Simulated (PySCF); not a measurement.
Gas-phase reaction: BHF2 + BOF + HOF ⇌ BF(OH)2 + BF3

Method: PySCF energies plus ideal-gas RRHO corrections (1 bar). † marks an energy on the PBE0/def2-TZVP geometry and frequencies; other levels use their own. MP2 freezes the core. All species are closed-shell singlets. BF(OH)2: computed as isolated molecules; such fragments, hydroxides, amides, oligomers or adducts are transient or little studied in the gas. MP2 isn't extrapolated to the basis-set limit; its ΔH°(298 K) is -804.2 kJ in def2-SVP and -800.0 kJ in def2-TZVPP. The harmonic model lacks anharmonicity and excited electronic states, which grow with temperature; levels with a mode under 35 cm⁻¹ are left out. Internal rotation in BF(OH)2 is treated as a harmonic vibration of one conformer, which makes the entropy rough.

```csv
level,"ΔE electronic, kJ","ΔH°(298 K), kJ","ΔS°(298 K), J/K","ΔG°(600 K), kJ"
BLYP/def2-TZVP†,-719,-704,-165,-605
M06-2X/def2-TZVP†,-820,-805,-165,-706
MP2/def2-SVP†,-819,-804,-165,-706
PBE/def2-SVP,-772,-757,-165,-658
PBE0/def2-QZVP†,-796,-781,-165,-682
r2SCAN/def2-TZVP†,-794,-779,-165,-680
ωB97X-V/def2-TZVP†,-787,-772,-165,-673
```
ΔH° is lowest at M06-2X/def2-TZVP† and highest at BLYP/def2-TZVP†. No reference value is set beside these.
